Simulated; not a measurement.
C8H18 can be A, `CC(C)C(C)C(C)C`, or B, `CC(C)CC(C)(C)C`.

Program: an electronic-structure code. Geometries: PBE0-D4/def2-TZVP. ΔE: electronic, gas phase. CBS: MP2 limit from def2 TZ/QZ plus the TZ coupled-cluster correction, frozen cores. Functionals use def2-TZVPP. B3LYP here is the variant with VWN-RPA as its local correlation; programs differ in this. One conformer a species, not always the lowest.

A:

Z-matrix (Å, degrees):
```
C
C 1 1.525
H 1 1.093 2 110.1
H 1 1.090 2 113.0 3 120.4
H 1 1.093 2 111.1 3 -118.6
C 2 1.546 1 114.9 3 -172.9
C 2 1.524 1 109.3 3 62.2
H 2 1.098 1 107.7 3 -54.1
C 6 1.523 2 112.8 1 -37.7
C 6 1.540 2 113.0 1 92.8
H 6 1.098 2 105.7 1 -153.6
H 7 1.095 2 110.9 1 66.6
H 7 1.093 2 111.3 1 -52.8
H 7 1.093 2 111.4 1 -173.4
H 9 1.092 6 112.3 2 70.1
H 9 1.091 6 111.3 2 -169.1
H 9 1.093 6 110.9 2 -50.0
C 10 1.523 6 111.6 2 171.6
C 10 1.523 6 115.0 2 -62.1
H 10 1.098 6 105.4 2 55.6
H 18 1.093 10 110.7 6 -169.1
H 18 1.094 10 111.5 6 -49.0
H 18 1.093 10 111.5 6 71.5
H 19 1.091 10 112.1 6 62.5
H 19 1.094 10 111.7 6 -59.0
H 19 1.093 10 110.2 6 -178.0
```

B:

```xyz
26

C    -1.247   -0.428   -1.786
C    -0.679    0.794   -1.078
C    -0.326    1.865   -2.104
C     0.550    0.519   -0.210
C     0.446   -0.415    1.011
C     0.512   -1.891    0.617
C     1.651   -0.123    1.907
C    -0.830   -0.148    1.804
H    -1.695   -1.142   -1.093
H    -0.469   -0.952   -2.351
H    -2.026   -0.131   -2.493
H    -1.465    1.206   -0.432
H     0.048    2.772   -1.623
H     0.452    1.506   -2.785
H    -1.195    2.137   -2.708
H     1.359    0.151   -0.856
H     0.891    1.494    0.161
H     1.424   -2.100    0.050
H     0.525   -2.521    1.511
H    -0.337   -2.202    0.008
H     2.588   -0.262    1.359
H     1.666   -0.791    2.772
H     1.627    0.906    2.275
H    -0.840   -0.742    2.722
H    -0.905    0.906    2.088
H    -1.725   -0.407    1.234
```

Problem. Which isomer does CCSD(T)/CBS put lower? Give the gap. (Best estimate.)

Solution. The calculation gave: B, by 2.3 kcal/mol.

Problem. Give E(B) − E(A) in kcal/mol with BLYP-D4, CCSD(T)/def2-SVP, B3LYP, MP2/def2-TZVPP, B2PLYP, LDA (SPW92), ωB97M-V. (An estimate is asked.)

Solution. Computed: BLYP-D4 -1.9, CCSD(T)/def2-SVP -2.4, B3LYP -2.2, MP2/def2-TZVPP -2.6, B2PLYP -2.3, LDA (SPW92) -2.1, ωB97M-V -2.1. None reverses the order clearly.

Largest T1 diagnostic: 0.009.

Leaving LDA and LC-ωPBE aside and taking each functional with its dispersion term where it has one, the values spread over 0.4 kcal/mol, from B2PLYP to BLYP-D4.

Wall times of runs on species here (26 atoms): CCSD(T)/def2-SVP single point (2 runs), 2.2 to 2.5 s each; PBE0-D4/def2-TZVPP single point (2 runs), 2.1 to 3.6 s each; BLYP-D4/def2-TZVPP single point (2 runs), 2 to 4.1 s each; wB97M-V/def2-TZVPP single point (2 runs), 3.2 to 5.5 s each; PBE0-D4/def2-TZVP relaxation (2 runs), 7.5 to 12 s each; CCSD(T)/def2-TZVPP single point (2 runs), 22 to 26 s each. They ran on one NVIDIA H100 GPU, with 6 threads (processor not recorded). Some GPUs were shared, and the program was a development build.
